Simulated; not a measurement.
The input, for the program:

```yaml
crystal:
  periodic: [false, false, false]
  atoms:
    - {symbol: C, position_ang: [0.000000, 0.039989, 2.130295]}
    - {symbol: C, position_ang: [0.000000, 0.164339, 0.859250]}
    - {symbol: Si, position_ang: [0.000000, -0.126311, -1.203372]}
    - {symbol: H, position_ang: [0.000000, 1.084776, -2.092605]}
basis:
  gaussian: {orbitals: 6-31G}
magnetization: {spin_polarized: false, initial_magnetization: 1}
correlation: {method: fic_nevpt4_sd, electrons: outside_noble_gas, active_space: {window: {electrons: 1, orbitals: 3}}}
```

```sh
$ dft run in.yaml --threads 1 --pin off --events-out ev --progress --plain --max-ram 2393MiB
```

Log:

```
426 factors; integrals over basis functions are off by at most 2.2e-4 eV
mean field evaluation 1: about -9925.6396 eV, gradient 2.6e1 eV
mean field evaluation 2: about -9925.6491 eV, gradient 2.6e1 eV
mean field evaluation 4: about -9929.3972 eV, gradient 4.0e0 eV
mean field evaluation 8: about -9929.8888 eV, gradient 2.9e0 eV
mean field evaluation 16: about -9930.4083 eV, gradient 3.1e-6 eV
mean field evaluation 32: about -9921.3297 eV, gradient 8.9e0 eV
mean field evaluation 64: about -9927.9701 eV, gradient 1.7e-6 eV
mean field evaluation 96: about -9922.8135 eV, gradient 1.0e1 eV
mean field evaluation 128: about -9929.4786 eV, gradient 5.2e-1 eV
mean field evaluation 160: about -9930.4083 eV, gradient 2.9e-6 eV
mean field -9930.40834190 eV, -364.9357754921 hartree, gradient 2.9e-6 eV, S^2 0.750000; 16 other end points of the search recorded, 0 dependent functions left out
reference -9930.40834190 eV, -364.9357754921 hartree; 14, 13 occupied and 19, 20 virtual orbitals, 426 factors
state -9930.40834190 eV, -364.9357754921 hartree
state -9930.40834190 eV, -364.9357754921 hartree; corrected -9936.18761903 eV, -365.1481600095 hartree
state -9930.09274102 eV, -364.9241773738 hartree
state -9930.09274102 eV, -364.9241773738 hartree; corrected -9936.77838599 eV, -365.1698702948 hartree
state -9930.09274102 eV, -364.9241773738 hartree; corrected -9936.77838599 eV, -365.1698702948 hartree
WARN: 2 active orbitals are nearly empty or full. The corrections depend on them more than the energy does, and are more stable in an active space without them
WARN: the results are in doubt because another end's mean lies 0.316 eV lower, and its corrected mean 0.591 eV higher
Total energy: -9936.77838599 eV, -365.1698702948 hartree
In doubt: another end's mean lies 0.316 eV lower, and its corrected mean 0.591 eV higher
```

Ran on 1 thread of Arm Neoverse V2, shared host: 2.6 s wall, 0.17 GiB peak host memory.
